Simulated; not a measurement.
Born–Oppenheimer molecular dynamics of C$_{5}$H$_{9}$Cl (15 atoms, charge 0, multiplicity 1). It starts from a relaxed structure.

The calculation used an electronic-structure code, RKS B3LYP/STO-3G.

```json
{
  "ensemble": "NVE (velocity Verlet)",
  "time step": "3 fs",
  "steps asked": "120",
  "starting velocities drawn for": "700 K",
  "seed": "16382"
}
```

First frame:

```xyz
15
Properties=species:S:1:pos:R:3
C 0.589 -1.923 -0.562
C 0.666 -0.454 -0.106
C 0.272 0.683 -1.052
C -0.626 0.348 0.143
C -0.693 1.295 1.347
Cl -1.833 2.729 1.031
H 0.471 -2.593 0.305
H 1.510 -2.209 -1.095
H -0.265 -2.075 -1.239
H 1.498 -0.235 0.578
H 0.852 1.611 -1.014
H -0.100 0.421 -2.049
H -1.572 -0.163 -0.081
H 0.297 1.730 1.575
H -1.088 0.785 2.247
```

Question: What does the run give?

Answer: The calculation hadn't finished when its time ran out.

- steps done: 44
- time covered: 132 fs
- mean temperature over the second half: 1381242 K
- spread of the potential energy over the second half: 646.8 meV per atom
- mean potential energy of the second half above the start: 5417.4 meV per atom

The conserved energy changed by up to 170000 meV per atom, so the integration failed: the time step of 3 fs is too long for the fastest motions that this run met, and the later frames carry no physical meaning.

Question: What happens to the structure?

Answer: Parted: C1–C2 1.54 → 13.93 Å, C1–H7 1.10 → 16.82 Å, C1–H8 1.10 → 44.77 Å, C1–H9 1.10 → 39.90 Å, C2–C3 1.53 → 71.26 Å, C2–C4 1.54 → 18.39 Å. It ends as C + C + C + C2 + Cl + H + H + H + H + H + H + H + H + H. Pairs count as bonded within 1.25 times the sum of covalent radii (0.12 Å more for H–H). This is one draw of velocities; another would differ in detail.

Question: How do temperature and energy run in time?

Answer: 
```tsv
time (fs)	T (K)	potential energy less start (eV)	conserved less start (meV/atom)
0.0	700	0.000	0.00
6.0	487	4.604	283.09
12.0	6085	6.041	1006.02
18.0	44581	22.980	6447.79
24.0	52022	37.996	8282.45
30.0	63772	37.595	9572.02
36.0	1296676	57.363	149006.39
42.0	1334308	54.485	153030.18
48.0	1337465	63.418	153979.42
54.0	1336727	64.687	153981.30
60.0	1335671	66.557	153987.75
66.0	1335178	67.342	153984.83
72.0	1333957	69.566	153996.29
78.0	1334449	68.873	154005.23
84.0	1335243	68.023	154037.52
90.0	1364684	76.272	157885.52
96.0	1365265	84.516	158500.28
102.0	1363982	86.729	158503.97
108.0	1381984	91.394	160831.77
114.0	1440074	89.207	167193.44
120.0	1439162	90.644	167187.15
126.0	1438635	91.622	167193.26
132.0	1438389	92.042	167193.69
```

Run time: 15 min on 1 CPU thread of a shared host.
